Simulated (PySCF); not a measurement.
fluoroethene (C₂H₃F), SMILES C=CF. Atoms are numbered in the order given.

```xyz
6

C      0.1987    -1.1771     0.0000
C     -0.4335    -0.0213     0.0000
F      0.2233     1.1553     0.0000
H      1.2783    -1.2323     0.0000
H     -0.3725    -2.0935     0.0000
H     -1.5067     0.1184     0.0000
```

Coordinates come from a B3LYP-D3(BJ)/def2-TZVP optimisation.

Level of theory: r2SCAN/def2-TZVPD (PySCF).

Mulliken values depend strongly on the basis, most of all with diffuse functions as here. ESP charges are fitted to the potential on shells at 1.4 to 2.0 van der Waals radii. Atomic charges (e):

| atom | Mulliken | IAO | ESP fit | meta-Löwdin |
|---|---|---|---|---|
| C1 | -0.56 | -0.39 | -0.60 | -0.33 |
| C2 | 0.14 | 0.16 | 0.15 | 0.18 |
| F3 | -0.24 | -0.27 | -0.15 | -0.26 |
| H4 | 0.22 | 0.17 | 0.26 | 0.14 |
| H5 | 0.20 | 0.18 | 0.22 | 0.14 |
| H6 | 0.25 | 0.16 | 0.12 | 0.12 |
